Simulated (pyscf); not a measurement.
Four-centre exchange: H₃C–GaH–CH₃ + hydrogen fluoride (HF) -> methane (CH₄) + H₃C–GaH–F

Gas phase, singlet surface, charge 0. Bonds broken: C1–Ga2, F11–H12. Bonds formed: C1–H12, Ga2–F11. Structures and frequencies: ωB97X-D3(BJ)/def2-SVP in PySCF.

Transition state (Å):

```xyz
12

C     -2.1987     1.0227     0.6055
Ga    -0.3089     0.2772    -0.1052
C     -0.5140    -1.5304    -0.8187
H     -2.2423     1.8167    -0.1600
H     -2.9504     0.2525     0.3778
H     -2.5251     1.5382     1.5278
H      0.6334     1.4405    -0.5448
H     -1.0652    -1.5052    -1.7732
H      0.4614    -2.0048    -1.0081
H     -1.0793    -2.1590    -0.1136
F     -0.1807     0.1867     1.9288
H     -1.1542     0.6089     1.5345
```

One imaginary mode, 1002i cm⁻¹; descent along it reached the two sides named, in the forms told below.

| bond | change | reactant side (Å) | saddle | product side |
|---|---|---|---|---|
| C1–Ga2 | breaks | 1.991 | 2.152 | 2.9 |
| F11–H12 | breaks | 0.931 | 1.132 | 2.422 |
| C1–H12 | forms | 2.483 | 1.458 | 1.101 |
| Ga2–F11 | forms | 2.328 | 2.040 | 1.775 |

Electronic energies relative to the separated reactants (eV):

```json
[
 {"level": "ωB97X-D3(BJ)/def2-TZVP", "barrier": "0.13", "reaction energy": "-1.34", "reverse barrier": "1.47"},
 {"level": "PBE/def2-TZVP", "barrier": "-0.03", "reaction energy": "-1.37", "reverse barrier": "1.34"},
 {"level": "r²SCAN/def2-TZVP", "barrier": "-0.07", "reaction energy": "-1.43", "reverse barrier": "1.36"},
 {"level": "B3LYP-D3(BJ)/def2-TZVP", "barrier": "0.13", "reaction energy": "-1.42", "reverse barrier": "1.55"},
 {"level": "PBE0-D3(BJ)/def2-TZVP", "barrier": "0.06", "reaction energy": "-1.30", "reverse barrier": "1.36"},
 {"level": "M06-2X/def2-TZVP", "barrier": "0.06", "reaction energy": "-1.42", "reverse barrier": "1.48"},
 {"level": "ωB97M-D3(BJ)/def2-TZVP", "barrier": "0.15", "reaction energy": "-1.36", "reverse barrier": "1.51"},
 {"level": "HF/def2-TZVP", "barrier": "0.77", "reaction energy": "-1.54", "reverse barrier": "2.30"}
]
```

With ωB97M-D3(BJ)/def2-TZVP energies and thermal terms (ideal gas, 1 atm, RRHO with modes under 100 cm⁻¹ raised to 100, one conformer, R ln 2 for chiral ones without a mode under 150 cm⁻¹), in eV:

| T (K) | ΔH‡ | ΔG‡ | ΔH | ΔG |
|---|---|---|---|---|
| 298 | 0.10 | 0.55 | -1.32 | -1.29 |
| 600 | 0.08 | 1.01 | -1.36 | -1.25 |
| 900 | 0.09 | 1.47 | -1.39 | -1.19 |
| 1200 | 0.11 | 1.93 | -1.41 | -1.12 |

On the reactant side the descent ends in a complex, 0.28 eV under the separated species and 0.41 eV under the saddle at ωB97X-D3(BJ)/def2-TZVP. At PBE, r²SCAN the saddle lies under the separated reactants, which points to a path from their complex (located at ωB97X-D3(BJ) alone). This is the saddle that the search found; another between the same sides may lie lower. Elements up to Kr have no core potential and no relativistic terms here.
